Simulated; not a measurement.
How far each method lies from RCCSDT(Q) for Al–C–PH⁺, triplet

Geometry: that of the Al–C–PH, doublet, kept fixed.

```xyz
4

Al    0.0000   -0.0027    1.9463
C     0.0000    0.1869   -0.0162
P     0.0000   -0.1106   -1.6206
H     0.0000    1.2459   -2.1072
```

Basis cc-pVDZ. Correlated methods freeze the noble-gas cores, which leaves 12 electrons in 44 orbitals. R marks a restricted (for open shells ROHF) determinant, U an unrestricted one. Active spaces: frontier = (10e, 10o) about the gap.

Full CI isn't at hand for all of this; RCCSDT(Q) serves as the reference, and is uncertain by about the last step of the cluster series. The frozen core follows each run's orbitals, which can shift R against U totals by a few meV.

Unrestricted rows (U) aren't spin-pure: their determinants' ⟨S²⟩ exceeds S(S+1) by up to 0.41, so they mix in states of higher spin.

```
UHF ⟨S²⟩                          : 2.407
T1 diagnostic (RCCSD)             : 0.0485
largest doubles amplitude (RCCSD) : 0.091
T1 diagnostic (UCCSD)             : 0.0676
```

Question: From what is known of these methods and the diagnostics, rank them by the size of their error in total energy against RCCSDT(Q) in cc-pVDZ, smallest first (an estimate: the text doesn't fix the numbers).
A. UMP2
B. RHF
C. UCCSDT
D. UCCSD(T)
E. CASSCF (frontier space)

Answer: C (1.53 mEh), D (4.45 mEh), A (65.24 mEh), E (196.27 mEh), B (302.98 mEh).

All errors are against RCCSDT(Q) in cc-pVDZ. Within each family the higher level lies nearer, as is usual though not guaranteed.

Run times: 106 timed runs behind this (inputs of 4 atoms) needed 0.69 to 81 s of wall time each (median 4.5 s), on one thread of AMD EPYC 9R45. Of these: CCSD(T)/cc-pVDZ (12 runs), 2 to 18 s each; CCSDT(Q)/cc-pVDZ (12 runs), 8.5 to 81 s each. Launch command: `dft run in.yaml --threads 1 --pin off --events-out ev --progress --plain --max-ram 2393MiB`. This isn't a like-for-like benchmark. The hosts were shared, and the program was a development build.
